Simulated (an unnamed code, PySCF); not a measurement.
The pair A = CH4O (SMILES CO) (first 6 atoms), B = CH4O (SMILES CO); geometry from B3LYP-D3(BJ)/def2-TZVP.
(charge 0, multiplicity 1):
```xyz
12

C      0.30473    -0.59284    -0.15163
O     -0.63316     0.23901     0.53497
H      0.06471    -1.65302    -0.03585
H      1.27615    -0.40582     0.30099
H      0.35465    -0.34186    -1.21450
H     -1.51249     0.08860     0.17306
C      0.49151     0.49285     3.92033
O     -0.19882    -0.53589     3.23758
H      1.40133     0.80595     3.39280
H      0.78278     0.10209     4.89569
H     -0.13485     1.37902     4.08011
H     -0.44901    -0.20689     2.35927
```

Frozen-core correlation.

Codes used: unnamed code (Gaussian basis) for Hartree–Fock, density functionals and correlated methods; PySCF for the dispersion terms. Each number belongs to the level named beside it.

The monomers are drawn apart, rigid, along the line of their centres of mass. Counterpoise-corrected interaction energies (kcal/mol):

```json
[
 {"level": "PBE/def2-TZVPPD", "R = 4.138 Å": "-3.0633", "R = 4.893 Å": "-1.4256"},
 {"level": "PBE-D3(BJ)/def2-TZVPPD", "R = 4.138 Å": "-3.5507", "R = 4.893 Å": "-1.6423"},
 {"level": "wB97M-V/def2-TZVPPD", "R = 4.138 Å": "-3.3500", "R = 4.893 Å": "-1.5743"},
 {"level": "CCSD(T)/aug-cc-pVDZ", "R = 4.138 Å": "-3.2945", "R = 4.893 Å": "-1.5524"}
]
```

Problem. R is the distance of the centres of mass. Find the local exponent m of E ∝ R⁻ᵐ between the two points.

Solution. 
m = ln(E₁/E₂)/ln(R₂/R₁): PBE/def2-TZVPPD 4.6; PBE-D3(BJ)/def2-TZVPPD 4.6; wB97M-V/def2-TZVPPD 4.5; CCSD(T)/aug-cc-pVDZ 4.5. For scale, two fixed dipoles give m = 3, dipole and quadrupole 4, quadrupoles 5, and dispersion or dipole-induced dipole 6 at long range; at these distances several terms mix, and what is left of overlap and damping shifts m, so it need not match one of them.

The unnamed code is a quantum-chemistry and plane-wave program.
